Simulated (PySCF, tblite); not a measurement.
# C2H5AlCl2: Lewis adducts, part 2 of 4

tblite 0.8.0 and PySCF 2.14.0. Atoms count from 0. Earlier steps stand in the parts before.

### 9 Geometry optimisation with GFN2-xTB

This step treats C2H6AlCl2−, `C[CH2][AlH-]([Cl])[Cl]`.

The job: settings as JSON, then the geometry in Å.

```
{"job": {"kind": "relax", "xc": "GFN2-xTB", "basis": "xTB"}, "charge": -1, "multiplicity": 1}
C     -1.334000     0.217200    -0.022600
C     -0.117300    -0.622300     0.199000
Al     1.615500     0.205300    -0.151000
Cl     1.713600     2.200900    -0.911500
Cl     3.410500    -0.816700     0.163600
H     -1.367600     1.124100     0.604100
H     -1.417100     0.572800    -1.072100
H     -2.262200    -0.327000     0.207300
H     -0.052500    -0.997700     1.265100
H     -0.146100    -1.557900    -0.379600
H      1.805400    -0.127000    -1.717400
```

What it wrote:

```text
step      E/eV     max force
  0    -485.86604    2.890
  1    -486.07543    2.257
  2    -486.39367    1.561
  3    -486.57289    1.533
  4    -486.72397    1.251
  5    -486.78990    0.754
  6    -486.83643    0.491
  7    -486.87010    0.527
  8    -486.89085    0.488
  9    -486.90877    0.449
 10    -486.92743    0.305
 11    -486.93744    0.221
 12    -486.94140    0.150
 13    -486.94423    0.185
 14    -486.94724    0.185
 15    -486.95043    0.167
 16    -486.95354    0.176
 17    -486.95617    0.140
 18    -486.95803    0.115
 19    -486.95908    0.069
 20    -486.95970    0.066
 21    -486.96018    0.063
 22    -486.96062    0.065
 23    -486.96109    0.071
 24    -486.96155    0.066
 25    -486.96204    0.063
 26    -486.96262    0.081
 27    -486.96328    0.078
 28    -486.96378    0.059
 29    -486.96406    0.040
 30    -486.96424    0.035
 31    -486.96443    0.046
 32    -486.96470    0.050
 33    -486.96501    0.047
 34    -486.96531    0.052
 35    -486.96558    0.049
 36    -486.96584    0.057
 37    -486.96611    0.047
 38    -486.96635    0.040
 39    -486.96657    0.041
 40    -486.96679    0.042
 41    -486.96703    0.050
 42    -486.96729    0.052
 43    -486.96757    0.048
 44    -486.96791    0.050
 45    -486.96832    0.064
 46    -486.96872    0.054
 47    -486.96899    0.041
 48    -486.96922    0.040
 49    -486.96948    0.065
 50    -486.96980    0.077
 51    -486.97024    0.064
 52    -486.97077    0.070
 53    -486.97132    0.062
 54    -486.97182    0.060
 55    -486.97221    0.052
 56    -486.97251    0.045
 57    -486.97277    0.052
 58    -486.97286    0.043
 59    -486.97306    0.039
 60    -486.97313    0.024
 61    -486.97319    0.018
 62    -486.97324    0.022
 63    -486.97333    0.028
 64    -486.97340    0.023
 65    -486.97347    0.028
 66    -486.97355    0.030
 67    -486.97366    0.038
 68    -486.97386    0.051
 69    -486.97414    0.055
 70    -486.97450    0.057
 71    -486.97492    0.070
 72    -486.97549    0.076
 73    -486.97634    0.103
 74    -486.97747    0.129
 75    -486.97833    0.095
 76    -486.97878    0.061
 77    -486.97892    0.042
 78    -486.97902    0.064
 79    -486.97910    0.025
 80    -486.97917    0.012
 81    -486.97923    0.016
 82    -486.97927    0.012
 83    -486.97930    0.014
 84    -486.97933    0.017
 85    -486.97936    0.017
 86    -486.97939    0.014
 87    -486.97942    0.015
 88    -486.97944    0.021
 89    -486.97948    0.026
 90    -486.97955    0.029
 91    -486.97964    0.031
 92    -486.97974    0.023
 93    -486.97983    0.020
 94    -486.97987    0.015
 95    -486.97989    0.015
 96    -486.97992    0.014
 97    -486.97996    0.018
 98    -486.98003    0.023
 99    -486.98011    0.020
100    -486.98016    0.017
101    -486.98019    0.017
102    -486.98021    0.016
103    -486.98024    0.018
104    -486.98029    0.029
105    -486.98037    0.033
106    -486.98045    0.024
107    -486.98048    0.009
```

Along the way: (not every step is listed)

```csv
step,energy from step 0 (eV),largest force (eV/Å)
0,0.0000,2.8896
1,-0.2094,2.2569
2,-0.5276,1.5611
3,-0.7068,1.5326
4,-0.8579,1.2507
5,-0.9239,0.7542
6,-0.9704,0.4906
7,-1.0041,0.5272
8,-1.0248,0.4884
17,-1.0901,0.1404
26,-1.0966,0.0807
35,-1.0995,0.0494
44,-1.1019,0.0503
53,-1.1053,0.0623
62,-1.1072,0.0218
71,-1.1089,0.0703
80,-1.1131,0.0121
89,-1.1134,0.0265
98,-1.1140,0.0228
102,-1.1142,0.0161
103,-1.1142,0.0175
104,-1.1143,0.0289
105,-1.1143,0.0334
106,-1.1144,0.0244
107,-1.1144,0.0088
```

Close pairs (by a distance rule), those that changed most:

```csv
bond,before (Å),after (Å),change (Å)
C1–Al2,1.952,2.051,+0.099
C0–C1,1.495,1.532,+0.038
Al2–Cl3,2.138,2.105,-0.033
Al2–H10,1.612,1.582,-0.030
C1–H8,1.132,1.103,-0.030
C0–H6,1.111,1.090,-0.021
Al2–Cl4,2.089,2.105,+0.016
C0–H5,1.103,1.090,-0.013
```

The end geometry stands in the next job.

### 10 Infrared spectrum with GFN2-xTB

The job: settings as JSON, then the geometry in Å.

```
{"job": {"kind": "ir", "xc": "GFN2-xTB", "basis": "xTB"}, "charge": -1, "multiplicity": 1}
C     -1.311418     0.151649    -0.141310
C     -0.059953    -0.594853     0.332721
Al     1.630994     0.167763    -0.541413
Cl     1.850555     2.207933    -0.070915
Cl     3.341627    -0.907041     0.051177
H     -1.288947     1.185229     0.203103
H     -1.343876     0.171536    -1.230767
H     -2.240001    -0.307503     0.218081
H     -0.073321    -0.608887     1.435146
H     -0.177541    -1.652745     0.045017
H      1.519961     0.058599    -2.115830
```

What it wrote:

```text
mode    cm-1     km/mol
  1      41.3      0.10
  2      70.1      0.34
  3     109.7      0.31
  4     125.2      2.19
  5     200.0      4.76
  6     220.9      2.65
  7     392.4     15.34
  8     454.8     50.29
  9     488.0     15.72
 10     543.9     77.55
 11     618.5    447.36
 12     650.3    374.19
 13     918.0      8.92
 14     977.4     24.74
 15    1041.7     15.04
 16    1248.8      6.69
 17    1265.2      4.88
 18    1405.0      2.87
 19    1502.9      5.97
 20    1520.1      0.56
 21    1522.5      1.48
 22    1583.5    325.10
 23    2821.0    119.69
 24    2851.3     74.34
 25    2898.4    185.92
 26    2986.9     63.40
 27    3000.8     42.67
ZPE 188.164  H(298)-E 212.785  G(298)-E 99.745 kJ/mol  S 379.14 J/(mol K)
```

The strongest bands and the atoms that carry them (share of the mass-weighted mode):

```csv
cm⁻¹,km/mol,atoms
544,77.5,"C1 36 %, Al2 35 %, H8 19 %"
618,447.4,"H10 87 %, Al2 11 %"
650,374.2,"H10 63 %, Al2 11 %"
1584,325.1,H10 96 %
2821,119.7,"H8 48 %, H9 44 %"
2851,74.3,"H9 49 %, H8 45 %"
2898,185.9,H7 90 %
2987,63.4,"H6 70 %, H5 21 %"
```

### 11 Relaxing the molecule at PBE0-D3(BJ)/ma-def2-SVP

This step treats C₂H₆AlCl₂−, `C[CH2][AlH-]([Cl])[Cl]`.

The job, as its differences from that of step 10:

```diff
@@ -1,2 +1,2 @@
-{"job": {"kind": "ir", "xc": "GFN2-xTB", "basis": "xTB"}, "charge": -1, "multiplicity": 1}
+{"job": {"xc": "PBE0", "basis": "ma-def2-SVP", "d3": "d3bj", "grid": 1, "kind": "geom"}, "charge": -1, "multiplicity": 1}
 C     -1.311418     0.151649    -0.141310
```

What it wrote:

```text
step   0  E = -1241.95287147  max force = 0.036471
step   1  E = -1241.96242795  max force = 0.003791
step   2  E = -1241.96278637  max force = 0.001840
step   3  E = -1241.96287426  max force = 0.000848
step   4  E = -1241.96289816  max force = 0.000525
step   5  E = -1241.96246950  max force = 0.003790
step   6  E = -1241.96284345  max force = 0.002101
step   7  E = -1241.96288614  max force = 0.001507
step   8  E = -1241.96289873  max force = 0.000683
step   9  E = -1241.96294252  max force = 0.000411
step  10  E = -1241.96296895  max force = 0.000340
step  11  E = -1241.96297329  max force = 0.000253
optimisation converged
```

It took 68 s on 1 thread of Arm Neoverse V1, shared host.

Along the way: (the energy doesn't fall at every step)

```csv
step,energy from step 0 (eV),largest force component (eV/Å)
0,0.0000,1.8754
1,-0.2600,0.1949
2,-0.2698,0.0946
3,-0.2722,0.0436
4,-0.2728,0.0270
5,-0.2612,0.1949
6,-0.2714,0.1080
7,-0.2725,0.0775
8,-0.2729,0.0351
9,-0.2740,0.0211
10,-0.2748,0.0175
11,-0.2749,0.0130
```

Distances of close pairs at the start and the end, largest changes first:

```csv
bond,before (Å),after (Å),change (Å)
Al2–Cl3,2.105,2.233,+0.128
Al2–Cl4,2.105,2.228,+0.122
C1–Al2,2.051,1.992,-0.059
Al2–H10,1.582,1.615,+0.033
C0–H6,1.090,1.105,+0.015
C0–H5,1.090,1.103,+0.014
C0–H7,1.096,1.108,+0.011
C0–C1,1.532,1.527,-0.006
```

The end geometry stands in the next job.

```csv
at the end point,value
point group (found at 0.08 Å tolerance),C1
"rotational constants (GHz, main isotopes)","2.343, 1.599, 1.026"
```

### 12 Single point (C2H6AlCl2−): wB97X-D3(BJ)/ma-def2-SVP

Geometry: PBE0-D3(BJ)/ma-def2-SVP.

The job: settings as JSON, then the geometry in Å.

```
{"job": {"kind": "sp", "xc": "wB97X", "basis": "ma-def2-SVP", "d3": "d3bj", "grid": 2}, "charge": -1, "multiplicity": 1}
C     -1.354238     0.090591    -0.108431
C     -0.028267    -0.544118     0.303701
Al     1.584028     0.137742    -0.646073
Cl     1.722199     2.336247    -0.280731
Cl     3.361152    -0.818835     0.297127
H     -1.346786     1.179034     0.071891
H     -1.552580    -0.044947    -1.186669
H     -2.229666    -0.321927     0.430454
H      0.140891    -0.401309     1.387954
H     -0.065423    -1.641021     0.153354
H      1.639873    -0.110644    -2.240789
```

What it wrote:

```text
coarse grid: 10768 points
cycle   1  E = -1242.3838151753  dE = -1.087e-01  |g| = 3.819e-01  |ddm| = 3.058e+00
cycle   2  E = -1242.4219002761  dE = -3.809e-02  |g| = 2.239e-01  |ddm| = 9.198e-01
cycle   3  E = -1242.4341590167  dE = -1.226e-02  |g| = 2.527e-02  |ddm| = 2.997e-01
cycle   4  E = -1242.4344671253  dE = -3.081e-04  |g| = 1.234e-02  |ddm| = 8.773e-02
cycle   5  E = -1242.4345139748  dE = -4.685e-05  |g| = 2.444e-03  |ddm| = 2.164e-02
cycle   6  E = -1242.4345169945  dE = -3.020e-06  |g| = 5.253e-04  |ddm| = 1.003e-02
final grid: 90032 points
cycle   7  E = -1242.5706771545  dE = -1.386e-05  |g| = 2.756e-03  |ddm| = 1.881e-02
cycle   8  E = -1242.5706784496  dE = -1.295e-06  |g| = 1.605e-03  |ddm| = 5.394e-03
cycle   9  E = -1242.5706790464  dE = -5.968e-07  |g| = 1.316e-04  |ddm| = 2.018e-03
cycle  10  E = -1242.5706790516  dE = -5.207e-09  |g| = 6.772e-05  |ddm| = 3.863e-04
converged SCF energy = -1242.5706790516
```

It took 8.9 s on 1 thread of Arm Neoverse V1, shared host; peak memory 0.7 GiB.

### 13 Relaxing the molecule with GFN2-xTB

This step treats C2H5AlCl2F−, `C[CH2][Al-]([F])([Cl])[Cl]`.

The job: settings as JSON, then the geometry in Å.

```
{"job": {"kind": "relax", "xc": "GFN2-xTB", "basis": "xTB"}, "charge": -1, "multiplicity": 1}
C     -1.334000     0.217200    -0.022600
C     -0.117300    -0.622300     0.199000
Al     1.615500     0.205300    -0.151000
Cl     1.713600     2.200900    -0.911500
Cl     3.410500    -0.816700     0.163600
H     -1.367600     1.124100     0.604100
H     -1.417100     0.572800    -1.072100
H     -2.262200    -0.327000     0.207300
H     -0.052500    -0.997700     1.265100
H     -0.146100    -1.557900    -0.379600
F      1.840400    -0.181900    -1.971700
```

What it wrote:

```text
step      E/eV     max force
  0    -602.85453    4.229
  1    -603.19498    3.341
  2    -603.58902    2.636
  3    -603.71463    1.555
  4    -603.88701    0.843
  5    -603.96672    0.764
  6    -604.00332    0.548
  7    -604.02913    0.539
  8    -604.05360    0.657
  9    -604.08830    0.808
 10    -604.11184    0.470
 11    -604.12078    0.183
 12    -604.12573    0.223
 13    -604.13026    0.263
 14    -604.13545    0.264
 15    -604.13990    0.202
 16    -604.14268    0.135
 17    -604.14440    0.119
 18    -604.14586    0.131
 19    -604.14704    0.089
 20    -604.14773    0.084
 21    -604.14813    0.065
 22    -604.14851    0.073
 23    -604.14899    0.081
 24    -604.14958    0.083
 25    -604.15025    0.092
 26    -604.15092    0.077
 27    -604.15146    0.067
 28    -604.15183    0.055
 29    -604.15212    0.043
 30    -604.15244    0.058
 31    -604.15286    0.074
 32    -604.15336    0.074
 33    -604.15384    0.064
 34    -604.15429    0.068
 35    -604.15476    0.077
 36    -604.15533    0.079
 37    -604.15586    0.076
 38    -604.15625    0.048
 39    -604.15654    0.054
 40    -604.15679    0.049
 41    -604.15711    0.055
 42    -604.15746    0.047
 43    -604.15780    0.050
 44    -604.15812    0.050
 45    -604.15841    0.046
 46    -604.15869    0.048
 47    -604.15894    0.042
 48    -604.15914    0.040
 49    -604.15933    0.050
 50    -604.15961    0.061
 51    -604.16000    0.065
 52    -604.16042    0.058
 53    -604.16085    0.059
 54    -604.16124    0.051
 55    -604.16156    0.047
 56    -604.16178    0.038
 57    -604.16185    0.040
 58    -604.16200    0.034
 59    -604.16207    0.020
 60    -604.16215    0.020
 61    -604.16219    0.020
 62    -604.16228    0.026
 63    -604.16237    0.029
 64    -604.16255    0.034
 65    -604.16281    0.045
 66    -604.16313    0.059
 67    -604.16348    0.063
 68    -604.16389    0.061
 69    -604.16450    0.063
 70    -604.16540    0.090
 71    -604.16636    0.091
 72    -604.16726    0.088
 73    -604.16807    0.062
 74    -604.16853    0.070
 75    -604.16896    0.052
 76    -604.16928    0.040
 77    -604.16968    0.030
 78    -604.16982    0.037
 79    -604.16997    0.030
 80    -604.17005    0.030
 81    -604.17016    0.029
 82    -604.17037    0.033
 83    -604.17064    0.030
 84    -604.17088    0.029
 85    -604.17100    0.022
 86    -604.17105    0.019
 87    -604.17110    0.018
 88    -604.17118    0.017
 89    -604.17128    0.021
 90    -604.17139    0.021
 91    -604.17147    0.016
 92    -604.17152    0.012
 93    -604.17154    0.012
 94    -604.17156    0.013
 95    -604.17159    0.015
 96    -604.17167    0.024
 97    -604.17183    0.033
 98    -604.17210    0.036
 99    -604.17237    0.025
100    -604.17250    0.010
```

The steps of the relaxation: (not every step is listed)

```csv
step,energy from step 0 (eV),largest force (eV/Å)
0,0.0000,4.2291
1,-0.3405,3.3408
2,-0.7345,2.6361
3,-0.8601,1.5547
4,-1.0325,0.8428
5,-1.1122,0.7642
6,-1.1488,0.5481
7,-1.1746,0.5391
8,-1.1991,0.6570
16,-1.2882,0.1349
24,-1.2951,0.0833
32,-1.2988,0.0738
40,-1.3023,0.0495
48,-1.3046,0.0396
56,-1.3073,0.0379
64,-1.3080,0.0341
72,-1.3127,0.0877
80,-1.3155,0.0296
88,-1.3167,0.0166
95,-1.3171,0.0151
96,-1.3171,0.0241
97,-1.3173,0.0328
98,-1.3176,0.0362
99,-1.3178,0.0255
100,-1.3180,0.0102
```

Close pairs (by a distance rule), those that changed most:

```csv
bond,before (Å),after (Å),change (Å)
Al2–F10,1.875,1.695,-0.180
C1–Al2,1.952,2.047,+0.095
C0–C1,1.495,1.531,+0.037
C1–H8,1.132,1.100,-0.032
Al2–Cl4,2.089,2.113,+0.024
Al2–Cl3,2.138,2.115,-0.023
C0–H6,1.111,1.089,-0.022
C0–H5,1.103,1.089,-0.014
```

The end geometry stands in the next job.

### 14 Harmonic vibrations with GFN2-xTB

The job: settings as JSON, then the geometry in Å.

```
{"job": {"kind": "ir", "xc": "GFN2-xTB", "basis": "xTB"}, "charge": -1, "multiplicity": 1}
C     -1.321943     0.144785    -0.157864
C     -0.050864    -0.586263     0.283479
Al     1.648948     0.162105    -0.578049
Cl     1.873332     2.193150    -0.032065
Cl     3.322365    -0.943195     0.088723
H     -1.268153     1.196621     0.119672
H     -1.426437     0.096916    -1.241104
H     -2.225701    -0.282080     0.291650
H     -0.011096    -0.559913     1.382080
H     -0.173908    -1.651219     0.038111
F      1.516547     0.045877    -2.263920
```

What it wrote:

```text
mode    cm-1     km/mol
  1      43.5      0.08
  2      68.1      0.28
  3      96.8      0.07
  4     125.0      2.14
  5     148.6      8.13
  6     177.7     17.85
  7     227.2      4.69
  8     244.9     18.47
  9     372.0     23.91
 10     454.2    172.12
 11     532.0     80.83
 12     578.9     91.48
 13     670.6    162.33
 14     927.9      5.90
 15     987.3     18.70
 16    1049.4     15.89
 17    1251.1      7.26
 18    1270.7      4.38
 19    1406.5      2.45
 20    1505.7      4.78
 21    1518.1      0.67
 22    1521.5      0.54
 23    2853.2    108.41
 24    2882.5     65.27
 25    2908.7    167.13
 26    2997.7     63.79
 27    3008.8     36.92
ZPE 178.414  H(298)-E 205.636  G(298)-E 86.299 kJ/mol  S 400.26 J/(mol K)
```

Which atoms move in the most intense modes:

```csv
cm⁻¹,km/mol,atoms
454,172.1,"Al2 67 %, Cl4 19 %, Cl3 10 %"
532,80.8,"Al2 38 %, C1 37 %, H8 11 %"
579,91.5,"H9 33 %, H8 24 %, C1 21 %"
671,162.3,"Al2 47 %, F10 45 %"
2853,108.4,"H9 49 %, H8 42 %"
2882,65.3,"H8 48 %, H9 42 %"
2909,167.1,H7 87 %
2998,63.8,"H6 53 %, H5 38 %"
```

### 15 Optimising the geometry at PBE0-D3(BJ)/ma-def2-SVP

This step treats C2H5AlCl2F−, `C[CH2][Al-]([F])([Cl])[Cl]`.

The job, as its differences from that of step 14:

```diff
@@ -1,2 +1,2 @@
-{"job": {"kind": "ir", "xc": "GFN2-xTB", "basis": "xTB"}, "charge": -1, "multiplicity": 1}
+{"job": {"xc": "PBE0", "basis": "ma-def2-SVP", "d3": "d3bj", "grid": 1, "kind": "geom"}, "charge": -1, "multiplicity": 1}
 C     -1.321943     0.144785    -0.157864
```

What it wrote:

```text
step   0  E = -1341.13183836  max force = 0.034916
step   1  E = -1341.13827023  max force = 0.005824
step   2  E = -1341.13860666  max force = 0.001515
step   3  E = -1341.13858761  max force = 0.001797
step   4  E = -1341.13862254  max force = 0.001414
step   5  E = -1341.13864823  max force = 0.000854
step   6  E = -1341.13866192  max force = 0.000321
optimisation converged
```

It took 53 s on 1 thread of Arm Neoverse V1, shared host; peak memory 0.65 GiB.

The steps of the relaxation:

```csv
step,energy from step 0 (eV),largest force component (eV/Å)
0,0.0000,1.7955
1,-0.1750,0.2995
2,-0.1842,0.0779
3,-0.1837,0.0924
4,-0.1846,0.0727
5,-0.1853,0.0439
6,-0.1857,0.0165
```

Distances of close pairs at the start and the end, largest changes first:

```csv
bond,before (Å),after (Å),change (Å)
Al2–Cl4,2.113,2.209,+0.095
Al2–Cl3,2.115,2.210,+0.095
C1–Al2,2.047,1.977,-0.070
Al2–F10,1.695,1.715,+0.020
C0–H6,1.089,1.104,+0.014
C0–H5,1.089,1.103,+0.014
C0–H7,1.096,1.107,+0.011
C1–H9,1.100,1.107,+0.007
```

The end geometry stands in the next job.

```csv
at the end point,value
point group (found at 0.08 Å tolerance),C1
"rotational constants (GHz, main isotopes)","1.743, 1.290, 1.020"
```

### 16 Single point (C2H5AlCl2F−): wB97X-D3(BJ)/ma-def2-SVP

Geometry: PBE0-D3(BJ)/ma-def2-SVP.

The job: settings as JSON, then the geometry in Å.

```
{"job": {"kind": "sp", "xc": "wB97X", "basis": "ma-def2-SVP", "d3": "d3bj", "grid": 2}, "charge": -1, "multiplicity": 1}
C     -1.340539     0.075009    -0.246703
C     -0.056205    -0.609803     0.218585
Al     1.611143     0.204631    -0.463993
Cl     1.745100     2.306114     0.207144
Cl     3.374185    -0.878454     0.309149
H     -1.351316     1.141216     0.036206
H     -1.436316     0.042859    -1.345583
H     -2.259024    -0.381320     0.170459
H     -0.003849    -0.617098     1.323239
H     -0.058558    -1.674496    -0.083965
F      1.679506     0.199644    -2.177977
```

What it wrote:

```text
coarse grid: 11232 points
cycle   1  E = -1341.5946078132  dE = -1.780e-02  |g| = 6.376e-01  |ddm| = 3.193e+00
cycle   2  E = -1341.6148259079  dE = -2.022e-02  |g| = 6.798e-01  |ddm| = 1.106e+00
cycle   3  E = -1341.6869834695  dE = -7.216e-02  |g| = 6.805e-02  |ddm| = 4.419e-01
cycle   4  E = -1341.6881504346  dE = -1.167e-03  |g| = 2.163e-02  |ddm| = 1.124e-01
cycle   5  E = -1341.6883160670  dE = -1.656e-04  |g| = 3.531e-03  |ddm| = 5.399e-02
cycle   6  E = -1341.6883219143  dE = -5.847e-06  |g| = 1.670e-03  |ddm| = 1.251e-02
final grid: 96264 points
cycle   7  E = -1341.8403034827  dE = -1.710e-05  |g| = 5.513e-03  |ddm| = 1.917e-02
cycle   8  E = -1341.8403042656  dE = -7.829e-07  |g| = 5.507e-03  |ddm| = 7.658e-03
cycle   9  E = -1341.8403091130  dE = -4.847e-06  |g| = 4.743e-04  |ddm| = 3.379e-03
cycle  10  E = -1341.8403091605  dE = -4.757e-08  |g| = 1.078e-04  |ddm| = 6.101e-04
cycle  11  E = -1341.8403091649  dE = -4.319e-09  |g| = 3.537e-05  |ddm| = 3.196e-04
converged SCF energy = -1341.8403091649
```

Wall time 6 s (1 thread of Arm Neoverse V1, shared host); peak memory 0.77 GiB.

[end of part 2 of 4]
